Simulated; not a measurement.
Zinc-blende HgSe: band gap by level of theory

No measured gap is used here.

```json
[
 {"level (code)": "LDA+SOC", "value (eV)": "0.00", "cell (Å³/atom)": "28.16"},
 {"level (code)": "BLYP", "value (eV)": "0.00", "cell (Å³/atom)": "28.16"},
 {"level (code)": "PBEsol+SOC", "value (eV)": "0.00", "cell (Å³/atom)": "28.16"},
 {"level (code)": "revPBE", "value (eV)": "0.00", "cell (Å³/atom)": "31.67"},
 {"level (code)": "PBEsol-D3(BJ)", "value (eV)": "0.00", "cell (Å³/atom)": "27.92"},
 {"level (code)": "rVV10", "value (eV)": "0.00", "cell (Å³/atom)": "30.98"},
 {"level (code)": "PBE0-D3(BJ)", "value (eV)": "(withheld)", "cell (Å³/atom)": "28.24"},
 {"level (code)": "Hartree–Fock", "value (eV)": "(withheld)", "cell (Å³/atom)": "28.16"}
]
```

Complete the blanks.


- PBE0-D3(BJ), value (eV): 0.34
- Hartree–Fock, value (eV): 5.64

Computed values are for a static lattice. Levels without +SOC have no spin–orbit coupling; where heavier elements are present it shifts gaps, mostly down, and can invert bands. A gap of zero means that the bands touch or overlap; how far they overlap is not shown.  revPBE, rVV10: the cell is over a tenth larger than the published one: the level's own overestimate, in the same zinc-blende structure. Values are at the measured cell; revPBE at the level's own equilibrium cell; PBEsol-D3(BJ) at the level's own equilibrium cell; rVV10 at the level's own relaxed cell; PBE0-D3(BJ) at the level's own equilibrium cell. Cutoffs and k meshes differ between the levels. The program's density-functional and Hartree–Fock values are scalar-relativistic unless marked +SOC, with PAW data made under PBE.
